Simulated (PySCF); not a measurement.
C4H8NO (doublet state).
Atom-mapped SMILES: `[CH2:1][C:2](=[O:3])[N:4]([CH3:5])[CH3:6]` (hydrogens: H7, H8 on C1; H9, H10, H11 on C5; H12, H13, H14 on C6)

Cartesian coordinates in Å at the GFN2-xTB level; atoms count from 1:
```xyz
14
C4H8NO angstrom
C      2.0315    0.2045   -0.1823
C      1.0649   -0.4454    0.6329
O      1.3709   -1.3410    1.4226
N     -0.2549   -0.0634    0.4872
C     -1.2712   -0.8311    1.1567
C     -0.7038    0.9917   -0.3834
H      3.0604   -0.0662   -0.0338
H      1.7841    0.8277   -1.0193
H     -0.7722   -1.5828    1.7660
H     -1.8783   -0.1872    1.7977
H     -1.9236   -1.3263    0.4318
H     -0.0632    1.8691   -0.2957
H     -0.7318    0.6720   -1.4315
H     -1.7134    1.2778   -0.0910
```

The hyperfine couplings belong to this conformer and change with its torsions.

Computed, not measured: UKS B3LYP, pcH-1 on C H N O, non-relativistic, mean-field spin-orbit, GIAO in PySCF 2.14.0. Geometry: GFN2-xTB, one conformer, isolated molecule. A GFN2-xTB geometry isn't a minimum of the functional, and hyperfine couplings can be far from their values at a DFT geometry. The SCF solution wasn't tested for stability.

Principal values of hyperfine tensors in MHz (contact and dipolar terms together), for some of the nuclei:

| atom | isotope | A1 | A2 | A3 |
| --- | --- | --- | --- | --- |
| C1 | 13C | 2.83 | 3.51 | 218.93 |
| H8 | 1H | -91.55 | -57.78 | -20.96 |
| H7 | 1H | -90.09 | -58.26 | -21.03 |
| C2 | 13C | -50.23 | -37.08 | -31.98 |
| H11 | 1H | 13.78 | 13.97 | 17.23 |
| H10 | 1H | 9.43 | 9.70 | 12.94 |
| C5 | 13C | -3.79 | -3.26 | -2.57 |
| H13 | 1H | 0.74 | 1.03 | 7.03 |

Split each tensor into its isotropic and traceless parts, and turn a_iso into mT with g = 2.0037.

a_iso = (A1 + A2 + A3)/3, Ti = Ai − a_iso; 1 mT corresponds to 28.044 MHz.

```tsv
atom	a_iso (MHz)	a_iso (mT)	T1	T2	T3
C1	75.09	2.678	-72.26	-71.58	143.84
H8	-56.76	-2.024	-34.79	-1.02	35.81
H7	-56.46	-2.013	-33.63	-1.80	35.43
C2	-39.76	-1.418	-10.47	2.68	7.79
H11	14.99	0.535	-1.22	-1.02	2.23
H10	10.69	0.381	-1.26	-0.99	2.25
C5	-3.21	-0.114	-0.58	-0.05	0.64
H13	2.93	0.105	-2.19	-1.90	4.10
```

What spin density at the nucleus of C2 lies behind its contact coupling (g_N = 1.40482)?

a_FC = (2μ0/3) gₑ μB g_N μN ρ(0)/(2S·h) = 800.24 MHz × g_N × ρ(0)/(2S), with ρ in bohr⁻³. With a_FC = -39.76 MHz and 2S = 1, ρ(0) = -0.03537 bohr⁻³.

O3 (17O, g_N = -0.75752) isn't in the table. Its spin density at the nucleus is 0.01793 bohr⁻³. What is its contact coupling?

By the same relation, a_FC = -10.87 MHz. Its full tensor has the principal values -61.98, 13.82, 15.56 MHz.

Name the largest traceless tensor T of the table and describe it.

C1: -72.3, -71.6, 143.8 MHz, axial, in the ratio −1:−1:+2, the form that spin in one p orbital centred on that nucleus gives.

In a single crystal, with the field along each principal axis of the tensor of H7 in turn, what first-order splitting does this nucleus give (isotropic g, quadrupole terms neglected)?

2 lines (I = 1/2), spaced by |A_i|/(g × 13.996): 3.21, 2.08, 0.75 mT along the axes of A1, A2 and A3.

Run time: the PySCF run behind this (14 atoms in its input) took 46 s of wall time on one thread (processor not recorded).
